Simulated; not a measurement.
CO ··· CH₃NO

The pair of CO (SMILES [C-]#[O+], atoms 1–2) and CH₃NO (SMILES NC=O, atoms 3–8), both closed shells, in one local arrangement (a lower one may exist), relaxed at PBE0-D4/def2-TZVP:

```csv
atom,x (Å),y (Å),z (Å)
C1,0.5389,-0.1294,-2.8090
O2,-0.1956,-0.4474,-3.5973
N3,-0.0884,0.1606,1.7559
C4,-0.0298,0.0341,0.4142
O5,-0.9453,-0.3331,-0.2835
H6,-0.9448,-0.0604,2.2357
H7,0.7062,0.4711,2.2840
H8,0.9590,0.3046,0.0000
```

Basis: def2-TZVPPD, with def2-QZVPPD for the basis limit; cores frozen in the correlated methods. B3LYP uses VWN-RPA correlation. Extrapolation: Hartree–Fock as exp(−7.88 √X), correlation as X^−2.97. Interaction energies count from these two fragments, frozen as in the pair, with the counterpoise correction; negative means bound.

(1) What is the interaction energy by CCSD(T) at an estimated basis limit (MP2 extrapolated from triple and quadruple zeta, plus CCSD(T) − MP2 in triple zeta)? (An estimate is asked for; the value comes from the calculation.)

(2) Which atoms make the shortest contact between the fragments?

T1 diagnostic: at most 0.020.

Answers

(1) By the calculation: -7.2 kJ/mol. Hartree–Fock alone gives -1.1 kJ/mol at the basis limit. It counts from the two fragments frozen as in the pair.

The same quantity by other methods in triple zeta, and each one's difference from that estimate:
| method | E_int (kJ/mol) | difference |
| --- | --- | --- |
| PBE-D4 | -8.7 | -1.5 |
| revPBE-D4 | -6.7 | 0.5 |
| BLYP-D4 | -6.9 | 0.3 |
| r2SCAN-D4 | -7.8 | -0.6 |
| B97M-V | -8.5 | -1.3 |
| PBE0-D4 | -8.0 | -0.7 |
| B3LYP-D4 | -7.4 | -0.2 |
| HSE06-D4 | -8.0 | -0.7 |
| wB97X-V | -7.7 | -0.5 |
| wB97M-V | -7.6 | -0.4 |
| B2PLYP | -4.7 | 2.6 |
| HF | -1.0 | 6.2 |
| MP2 | -6.2 | 1.0 |
| CCSD | -5.2 | 2.0 |
| CCSD(T) | -6.2 | 1.0 |
Differences are method less estimate.

(2) C1 and H8, 2.87 Å apart.

Basis-set superposition shift (counterpoise-corrected less uncorrected): CCSD(T) 1.3; MP2 1.4; HF 0.1; PBE0-D4 0.2; wB97M-V 0.2 kJ/mol.

For scale, one of the runs: CCSD(T)/def2-TZVPPD, 242 basis functions, launched by `dft run in.yaml --threads 4 --pin off --events-out ev --progress --plain --max-ram 9574MiB`. Hardware: 4 CPU threads of an Arm Neoverse V1, shared host. Wall time 2 min; peak host memory 5.1 GiB.
